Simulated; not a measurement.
A nudged elastic band was laid between two geometries of BClH2 + H (5 atoms, charge 0, multiplicity 2).

The calculation used UKS B3LYP-D4/6-31G* in the program.

| Property | Result |
| --- | --- |
| movable images | 5 |
| climbing image | yes |
| spring | 5.0 eV/Å² |
| optimiser | quadratic models (default) |
| start path | through a guess of the saddle point |
| force threshold | 0.03 eV/Å |
| iteration limit | 60 |
| end points | relaxed |

Image 0:

```xyz
5
Properties=species:S:1:pos:R:3
B 0.003 0.000 -0.217
H 0.007 0.000 0.973
Cl 1.545 0.000 -1.046
H -0.987 0.000 -0.875
H 0.012 0.000 3.480
```

Image 6:

```xyz
5
Properties=species:S:1:pos:R:3
B 0.040 0.000 -0.585
H -0.019 0.000 2.356
Cl 1.579 0.000 -1.373
H -0.993 0.000 -1.183
H -0.027 0.000 3.100
```

Task: What changes between the two ends?

Result: Bonds broken: B1–H2. Bonds formed: H2–H5. BClH2 + H becomes BClH + H2.

Task: Give the energies along the band, and the barrier.

Result: It converged. The highest image is number 3 of 0 to 6, 7.3 kcal/mol above the ends, which have the same energy within 2 meV. A vibrational analysis at the climbing image gives 2 clearly imaginary modes (934i, 215i cm⁻¹): a point of higher order. A lower path may pass nearby, or the ends, which weren't checked, may share the extra mode.

```
image  path coordinate (Å)  energy (kcal/mol)  B1–H2 (Å)  H2–H5 (Å)
    0                 0.00                0.0       1.19       2.51
    1                 0.43                0.3       1.19       2.06
    2                 0.87                1.9       1.21       1.57
    3                 1.30                7.3       1.47       0.96
    4                 1.81                2.8       2.05       0.77
    5                 2.33                0.5       2.52       0.75
    6                 2.84                0.0       2.94       0.74
```

Task: What is the geometry of the highest image?

Result: 
```xyz
5
Properties=species:S:1:pos:R:3
B 0.001 -0.001 -0.035
H 0.012 -0.001 1.440
Cl 1.543 0.000 -0.831
H -1.017 0.000 -0.655
H 0.041 0.001 2.397
```

The band took 10 iterations and of the order of 30 core-seconds.

Time of the run: 34 s on 1 thread of Intel(R) Xeon(R) 6975P-C (Granite Rapids), with other jobs on the host, peak memory 0.12 GiB.
